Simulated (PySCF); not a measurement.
Match the calculated data to a structure.

All candidates are C3H7N.

| technique | computed result |
| --- | --- |
| Triplet | lowest triplet excitation (Tamm–Dancoff): 5.77 eV [TDA PBE0/def2-SVPD] |
| Polarisability | 44.1 au [PBE0/def2-SVPD] |
| UV, first state | lowest singlet excitation: 6.02 eV (206 nm, f = 0.022) [TDDFT PBE0/def2-SVPD] |
| Rotational structure | rotational constants A, B, C: 16.483, 6.624, 5.813 GHz [GFN2-xTB] |
| 1H NMR | chemical shifts (computed TMS as zero) by class: 2.20 (1 H), 0.50 (2 H), 0.34 (2 H), -0.03 (2 H) ppm [GIAO PBE0/pcSseg-1] |
| 13C NMR | chemical shifts (computed TMS as zero) by class: 29.9 (1 C), 9.3 (2 C) ppm [GIAO PBE0/pcSseg-1] |

Gas-phase values; electronic properties from PySCF, density fitting. Levels stand in brackets. The structure is a single GFN2-xTB conformer in the gas phase; no vibrational or solvent corrections. NMR values are class means; diastereotopic atoms form classes of their own.

Task: Which candidate is it?
A. `CC(C)=N` (2-propanimine)
B. `NC1CC1` (cyclopropylamine)
C. `C=CCN` (allylamine)

Result: B. It is `NC1CC1`. Numbering: `[NH2:1][CH:2]1[CH2:3][CH2:4]1`. Its formula, C3H7N, gives 1 degree of unsaturation: 1 ring and 0 π bonds in the structure found. 3 carbons fall into 2 classes; from least to most shielded: ring sp3 carbon bound to nitrogen [C2] (29.9 ppm), three-membered-ring carbon [C3/C4] (9.3 ppm, 2 C, up to 3.9 ppm apart in this geometry). Hydrogen classes from least to most shielded: 1 H on an sp3 carbon bound to nitrogen, C2 (2.20 ppm), 2 H on 2 three-membered-ring carbons, C3/C4 (0.50 ppm), 2 H on a primary amine nitrogen, N1 (0.34 ppm, a mean of values up to 1.4 ppm apart in this geometry), 2 H on 2 three-membered-ring carbons, C3/C4 (-0.03 ppm). By its constants the optimised geometry is an asymmetric top.

The others, at the same levels:
- `CC(C)=N` fails: it has 3 carbon classes against 2; its computed 13C shifts are 177.5 (1 C), 31.5 (1 C), 29.5 (1 C) ppm, 1H shifts are 10.25 (1 H), 2.01 (3 H), 1.89 (3 H) ppm and lowest singlet excitation is 5.43 eV (228 nm, f = 0.002) (against 6.02 eV).
- `C=CCN` fails: it has 3 carbon classes against 2; its computed 13C shifts are 150.4 (1 C), 120.8 (1 C), 53.3 (1 C) ppm, 1H shifts are 6.40 (1 H), 5.46 (1 H), 5.27 (1 H), 3.68 (2 H), 0.52 (2 H) ppm and lowest triplet excitation (Tamm–Dancoff) is 4.46 eV (against 5.77 eV).

Each candidate is one conformer, not necessarily the lowest. Dipoles, sizes and rotational constants follow the conformer. The torsions of the flexible species, by atom-mapped SMILES:
- `[NH2:1][CH:2]1[CH2:3][CH2:4]1`: H–N1–C2–C3 35°, H–N1–C2–C3 155°
- `[CH2:1]=[CH:2][CH2:3][NH2:4]`: C1–C2–C3–N4 -133°, H–N4–C3–C2 -179°, H–N4–C3–C2 62°

Wall time of the runs with 11 atoms in the input: PBE0/pcSseg-1 NMR shielding (3 runs), 5.5 to 6.3 s each; TDDFT PBE0/def2-SVPD (3 runs), 8 to 13 s each. They ran on one thread (processor not recorded). This isn't a like-for-like benchmark.
